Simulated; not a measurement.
## What a trial cell of Cs₃Li relaxes into

Computed with DFT PBE, scalar-relativistic, plane waves, PAW. Cutoff 420 eV, Γ-centred k mesh, Gaussian smearing, no spin polarisation in the final step.

The start puts Cs₃Li on the Ni3Sn (D0_19) structure type (P6_3/mmc, No. 194), with Li in place of Sn, Cs in place of Ni, at a guessed volume.

```
CELL_PARAMETERS angstrom
7.56751 0.00000 0.00000
-3.78376 6.55366 0.00000
0.00000 0.00000 6.07410
ATOMIC_POSITIONS crystal
Cs 0.83300 0.66600 0.25000
Cs 0.16700 0.83300 0.75000
Cs 0.33400 0.16700 0.25000
Cs 0.16700 0.33400 0.75000
Cs 0.83300 0.16700 0.25000
Cs 0.66600 0.83300 0.75000
Li 0.33333 0.66667 0.25000
Li 0.66667 0.33333 0.75000
```

Cell and atoms relax at zero pressure; the relaxation can't lower the symmetry of the start. After a coarse first stage the cell is made exact in the group found at 0.06 Å.

The zero of energy is the elements' standard structures at the same level; no fitted shifts are applied.

Q: Which crystal results?

A: It keeps P6_3/mmc (No. 194). The result has the Ni3Sn (D0_19) structure. Conventional cell: a = 10.024 Å, c = 7.725 Å. Cs has 6 Cs at 4.71–4.93 Å, 2 Li at 4.72 Å, 2 Li at 5.02 Å and 2 Cs at 5.32 Å; Li is coordinated by 6 Cs at 4.72 Å and 6 Cs at 5.02 Å.

```cif
data_structure
_symmetry_space_group_name_H-M 'P6_3/mmc'
_symmetry_Int_Tables_number 194
_cell_length_a 10.0243
_cell_length_b 10.0243
_cell_length_c 7.7255
_cell_angle_alpha 90.000
_cell_angle_beta 90.000
_cell_angle_gamma 120.000
_cell_volume 672.29
loop_
_atom_site_label
_atom_site_type_symbol
_atom_site_symmetry_multiplicity
_atom_site_Wyckoff_symbol
_atom_site_fract_x
_atom_site_fract_y
_atom_site_fract_z
_atom_site_occupancy
Cs1 Cs 6 h 0.82314 0.64628 0.25000 1
Li1 Li 2 c 0.33333 0.66667 0.25000 1
```

Q: What are its volume, energy, density and gap?

A: The volume per atom is 84.04 Å³. The density is 2.00 g/cm³ and the energy over the elements is 0.13 eV/atom. The gap on the 6×6×6 mesh is 0 eV (a metal).

The final run used a 6×6×6 mesh on its 8-atom cell and 0.10 eV smearing. The k mesh leaves about 4 meV/atom of noise in metals. A structure relaxed within its symmetry needn't be a true minimum. The steps took roughly 11 core-minutes in all.